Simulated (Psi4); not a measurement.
# CEPA(3)/6-31+G(d,p) (Cartesian functions) run of H2O3 (trioxidane)

What is the energy change on altering one bond length of H2O3 (trioxidane) at CEPA(3)/6-31+G** (Cartesian functions)? 

The results are computed with Psi4 1.11.

4 further runs of the same task are left out: 3 that didn't finish, 1 set aside as unsound or not needed.

## Step 1: Starting point

The species is H2O3 (5 atoms), meant as a singlet with charge 0. SMILES: `OOO`. The coordinates come from a GFN2-xTB relaxation. This is a higher conformer, about 11 kJ/mol above the lowest found by a separate search.

Bond lengths: O1–O2 1.390 Å, O2–O3 1.391 Å, O1–H4 0.972 Å, O3–H5 0.972 Å. Angles: O1–O2–O3 110.7°, O2–O1–H4 106.7°, O2–O3–H5 106.5°.

## Step 2: A single-point energy at CEPA(3)/6-31+G(d,p) (Cartesian functions)

input.json

```json
{
  "schema_name": "qcschema_input",
  "schema_version": 1,
  "molecule": {
    "schema_name": "qcschema_molecule",
    "schema_version": 2,
    "symbols": ["O", "O", "O", "H", "H"],
    "geometry": [-1.8595283, -1.30903218, -0.26032867, -0.24005191, -0.09276666, 1.41202226, 2.2231305, -0.10731755, 0.49533501, -2.6054221, -0.00287238, -1.31519269, 2.48185291, 1.51198877, -0.33183591],
    "molecular_charge": 0,
    "molecular_multiplicity": 1
  },
  "driver": "energy",
  "model": {
    "method": "cepa(3)",
    "basis": "6-31+G**"
  },
  "keywords": {
    "scf_type": "pk",
    "freeze_core": true
  }
}
```

Command:

```bash
psi4 --qcschema input.json -n 1 --memory 1600MB
```

stdout:

```text
[...]
  Running in c1 symmetry.
[...]
  Nuclear repulsion =   79.947326012245895
[...]
  Multiplicity = 1
[...]
  Nalpha       = 13
  Nbeta        = 13
[...]
    Number of basis functions: 67
[...]
   @RHF iter   1:  -225.46734594796399   -8.10378e-01   6.10713e-03 ADIIS/DIIS
[...]
   @RHF iter  13:  -225.54538398641662   -3.15481e-12   4.59828e-09 DIIS
[...]
    Orbital Energies [Eh]
    ---------------------
    Doubly Occupied:
       1A    -20.716028     2A    -20.661417     3A    -20.661376
       4A     -1.576997     5A     -1.385376     6A     -1.142557
       7A     -0.769055     8A     -0.758872     9A     -0.690462
      10A     -0.632123    11A     -0.524714    12A     -0.514466
      13A     -0.493371
[...]
  @RHF Final Energy:  -225.54538398641662
   => Energetics <=
    Nuclear Repulsion Energy =             79.9473260122458953
    One-Electron Energy =                -469.9317924718043287
    Two-Electron Energy =                 164.4390824731418377
    Total Energy =                       -225.5453839864166241
[...]
 Multipole Moments:
 ------------------------------------------------------------------------------------
     Multipole            Electronic (a.u.)      Nuclear  (a.u.)        Total (a.u.)
 ------------------------------------------------------------------------------------
 L = 1.  Multiply by 2.5417464519 to convert [e a0] to [Debye]
 Dipole X            :         -0.0763674           -0.0980122           -0.1743796
 Dipole Y            :         -0.0374648            1.1970691            1.1596043
 Dipole Z            :          0.4574074           -1.3064646           -0.8490572
 Magnitude           :                                                    1.4477529
[...]
      * SCS-MP2 total energy:                 -226.097362334221
[...]
      * MP2 total energy:                     -226.114515660367
[...]
```

The result, in JSON:

```text
{
 "driver": "energy",
 "model": {
  "method": "cepa(3)",
  "basis": "6-31+G**"
 },
 "success": true,
 "return_result": -226.12521239998526,
 "properties": {
  "calcinfo_nbasis": 67,
  "calcinfo_nmo": 67,
  "calcinfo_nalpha": 13,
  "calcinfo_nbeta": 13,
  "calcinfo_natom": 5,
  "nuclear_repulsion_energy": 79.9473260122459,
  "return_energy": -226.12521239998526,
  "scf_one_electron_energy": -469.93179247180433,
  "scf_two_electron_energy": 164.43908247314184,
  "scf_dipole_moment": [-0.17437957340927235, 1.159604295172221, -0.8490572013862824],
  "scf_total_energy": -225.54538398641662,
  "scf_iterations": 13,
  "mp2_same_spin_correlation_energy": -0.15113037800256052,
  "mp2_opposite_spin_correlation_energy": -0.4180012959473919,
  "mp2_singles_energy": 0.0,
  "mp2_doubles_energy": -0.5691316739499523,
  "mp2_correlation_energy": -0.5691316739499523,
  "mp2_total_energy": -226.11451566036658
 }
}
```

It took 6.9 s on 1 thread of Intel Xeon Platinum 8488C (Sapphire Rapids), shared host; peak memory 0.33 GiB.

## Step 3: The distorted shape

input.inp

```
memory 1600 mb

molecule {
  0 1
  O
  O 1 r2
  O 2 r3 1 a3
  H 1 r4 2 a4 3 d4
  H 3 r5 2 a5 1 d5

  r2 = 1.6679
  r3 = 1.39082
  a3 = 110.68412
  r4 = 0.972182
  a4 = 106.66029
  d4 = -95.30774
  r5 = 0.971916
  a5 = 106.51201
  d5 = 96.9142
}

set basis 6-31+G**
set reference rhf
set scf_type pk
set freeze_core true

e = energy('cepa(3)')
print_variables()
```

Command:

```bash
psi4 input.inp input.out -n 1
```

input.out:

```text
[...]
  Running in c1 symmetry.
[...]
  Nuclear repulsion =   74.015151772742811
[...]
  Multiplicity = 1
[...]
  Nalpha       = 13
  Nbeta        = 13
[...]
    Number of basis functions: 67
[...]
   @RHF iter   1:  -225.40979426708384   -1.17370e+00   6.55626e-03 DIIS/ADIIS
[...]
   @RHF iter  15:  -225.50568185774316   -1.96110e-12   5.12965e-09 DIIS
[...]
    Orbital Energies [Eh]
    ---------------------
    Doubly Occupied:
       1A    -20.737352     2A    -20.678276     3A    -20.666518
       4A     -1.528559     5A     -1.348774     6A     -1.170782
       7A     -0.757924     8A     -0.710872     9A     -0.657541
      10A     -0.625703    11A     -0.537754    12A     -0.522961
      13A     -0.482148
[...]
  @RHF Final Energy:  -225.50568185774316
   => Energetics <=
    Nuclear Repulsion Energy =             74.0151517727428114
    One-Electron Energy =                -458.1913420812995241
    Two-Electron Energy =                 158.6705084508135712
    Total Energy =                       -225.5056818577431557
[...]
 Multipole Moments:
 ------------------------------------------------------------------------------------
     Multipole            Electronic (a.u.)      Nuclear  (a.u.)        Total (a.u.)
 ------------------------------------------------------------------------------------
 L = 1.  Multiply by 2.5417464519 to convert [e a0] to [Debye]
 Dipole X            :         -0.2182129            1.6660562            1.4478433
 Dipole Y            :          0.2498701           -0.5093887           -0.2595186
 Dipole Z            :          0.4350862           -0.4212894            0.0137968
 Magnitude           :                                                    1.4709828
[...]
      * SCS-MP2 total energy:                 -226.087177904755
[...]
      * MP2 total energy:                     -226.103049838218
[...]
```

Run time: 9 s. Hardware: 1 thread of Intel Xeon Platinum 8488C (Sapphire Rapids), shared host; peak memory 0.33 GiB.

## Step 4: Outcome

At CEPA(3)/6-31+G** (Cartesian functions), 3 core orbitals frozen:

| quantity | value |
| --- | --- |
| first shape: total energy | -226.12521 Eh |
| first shape: HOMO energy (Hartree–Fock orbitals) | -13.43 eV |
| first shape: LUMO energy (Hartree–Fock orbitals) | 3.75 eV |
| first shape: HOMO–LUMO gap (Hartree–Fock orbitals) | 17.18 eV |
| first shape: correlation energy (3 core orbitals frozen) | -579.8 mEh |
| distorted shape: total energy | -226.11424 Eh |
| distorted shape: HOMO energy (Hartree–Fock orbitals) | -13.12 eV |
| distorted shape: LUMO energy (Hartree–Fock orbitals) | 2.01 eV |
| distorted shape: HOMO–LUMO gap (Hartree–Fock orbitals) | 15.13 eV |
| distorted shape: correlation energy (3 core orbitals frozen) | -608.6 mEh |
| energy change with the O1–O2 bond stretched from 1.390 to 1.668 Å | 0.299 eV |

With the O1–O2 bond stretched from 1.390 to 1.668 Å the energy rises by 0.30 eV (28.8 kJ/mol). The first shape isn't relaxed at this level, so the change isn't measured from a minimum.
